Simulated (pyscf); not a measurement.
Optimised with ωB97X-D3(BJ)/def2-SVP in PySCF. Correlated levels are frozen-core, on RHF or UHF. ΔMP2 is the change of the MP2 total energy from the triple- to the quadruple-zeta basis.

**Question.** Estimate by transition-state theory the rate constant of `[NH2][SiH2]` [doublet] + `[ClH]` → `[NH2][SiH2][Cl]` + `[H]` [doublet] (doublet surface; H–Si, Cl–H broken, Cl–Si, H–Si formed) at 900 K, with CCSD(T)/def2-TZVPP + ΔMP2(QZVPP) energies (ideal gas, 1 atm, RRHO with modes under 100 cm⁻¹ raised to 100, one conformer, R ln 2 for chiral ones without a mode under 150 cm⁻¹; no tunnelling).

**Answer.** The electronic barrier is 8.3 kcal/mol and the thermal terms add +28.0, so ΔG‡ = 36.3 kcal/mol. With k_BT/h = 1.88e+13 s⁻¹ and RT = 1.788 kcal/mol, and a volume of 1.23e-19 cm³ per molecule at 1 atm, k = 3.5e-15 cm³ molecule⁻¹ s⁻¹. Wigner's tunnelling factor for 339i cm⁻¹ would be 1.01. A shift of 1 kcal/mol in the barrier changes k by a factor 1.7. On the reactant side the descent ends in a complex, 4.5 kcal/mol under the separated species and 7.5 kcal/mol under the saddle at ωB97X-D3(BJ)/def2-TZVP. At ωB97X-D3(BJ) the barrier from the zero used here is 3.0 kcal/mol. This is the saddle that the search found; another between the same sides may lie lower. The CCSD(T) − MP2 part came from the unnamed code, without density fitting, on the same reference.
